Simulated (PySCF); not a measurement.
Calibrating a computed adiabatic ionisation energy

Computed at ωB97X-D3(BJ)/ma-def2-TZVP // PBE0-D3(BJ)/ma-def2-SVP with PySCF (density fitting, grid level 2). Zero-point energies come from unscaled PBE0-D3(BJ)/ma-def2-SVP harmonic frequencies.

```json
{"molecule": "methylethyl, `C[CH]C` (C3H7•, doublet)", "computed / eV": "7.38", "measured / eV": "7.37"}
{"molecule": "2-methylallyl radical, `[CH2]C(=C)C` (C4H7•, doublet)", "computed / eV": "7.92", "measured / eV": "7.90"}
{"molecule": "1,2,3-butatriene, `C=C=C=C` (C4H4)", "computed / eV": "8.90", "measured / eV": "?"}
{"molecule": "3-methylbut-1-yne, `C#CC(C)C` (C5H8)", "computed / eV": "9.81", "measured / eV": "10.05"}
{"molecule": "methyl radical, `[CH3]` (CH3•, doublet)", "computed / eV": "9.83", "measured / eV": "9.84"}
{"molecule": "ethylene, `C=C` (C2H4)", "computed / eV": "10.29", "measured / eV": "10.51"}
```

Task: Fit a straight line to the complete rows and predict the measured value of 1,2,3-butatriene, `C=C=C=C` (C4H4).

Result: measured = -0.584 + 1.074·computed (5 points, rms 0.08 eV, correlation 0.998). At 8.90 this gives 8.97 eV; the measured value is 9.15 eV, so the fit is off by 0.18.

Measured values: NIST Chemistry WebBook, evaluated or the median of agreeing entries.

(1,2,3-butatriene) Run with `OMP_NUM_THREADS=1 python redox_run.py task.json out` on 1 thread of Arm Neoverse V2, a shared host. Structures, frequencies and single points: 7.5 min of wall time.
